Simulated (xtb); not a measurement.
Here is a job for xtb: methyl formate protonated at its ether oxygen, run as a triplet (an excited state; the ground state is a closed-shell singlet) at a geometry not relaxed for that state.
```
$ xtb mol.xyz --gfn 1 --chrg 1 --uhf 2 --json

# file mol.xyz
9

C     -1.03042963    -0.20472600    -0.02112033
O     -0.73312942    -1.29679953    -0.24874157
O      0.04062159     0.83539826     0.07348090
H     -1.98763608     0.30559936     0.10443989
C      1.42550223     0.37698170     0.08288634
H      2.05413765     1.22422046    -0.18596967
H      1.70287093    -0.01912909     1.05973032
H      1.52164729    -0.40426881    -0.67126979
H     -0.12139264     1.55125391     0.72455841
```

**Question.** Predict the Mulliken charges in atom order from GFN1-xTB in xtb.

**Answer.** C1 0.38, O2 -0.27, O3 -0.33, H4 0.23, C5 0.18, H6 0.13, H7 0.11, H8 0.13, H9 0.45

**Question.** Estimate the total energy that GFN1-xTB returns for this input.

**Answer.** -15.5556 Eh
